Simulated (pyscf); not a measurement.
Single points on ωB97X-D3(BJ)/def2-SVP structures (PySCF, gas phase).

**Question.** PBE/def2-TZVP puts the barrier of `[F][CH]([F])[O][SiH2][O][SiH3]` → `[O]=[C]([F])[F]` + `[SiH3][O][SiH3]` (elimination; singlet surface; C–H, O–Si broken, H–Si formed) at 2.47 eV and the reaction energy at +1.53 eV, from the reactant's lowest minimum found. What do r²SCAN/def2-TZVP, PBE0-D3(BJ)/def2-TZVP, ωB97M-D3(BJ)/def2-TZVP give on the same structures?

**Answer.** r²SCAN: ΔE‡ = 2.72 eV, ΔE = +1.78 eV; PBE0-D3(BJ): ΔE‡ = 2.77 eV, ΔE = +1.81 eV; ωB97M-D3(BJ): ΔE‡ = 2.92 eV, ΔE = +1.79 eV. PBE's barrier lies under all of them, by 0.26 to 0.46 eV. Its reaction energy lies under all of them, by 0.25 to 0.28 eV. This is the saddle that the search found; another between the same sides may lie lower.
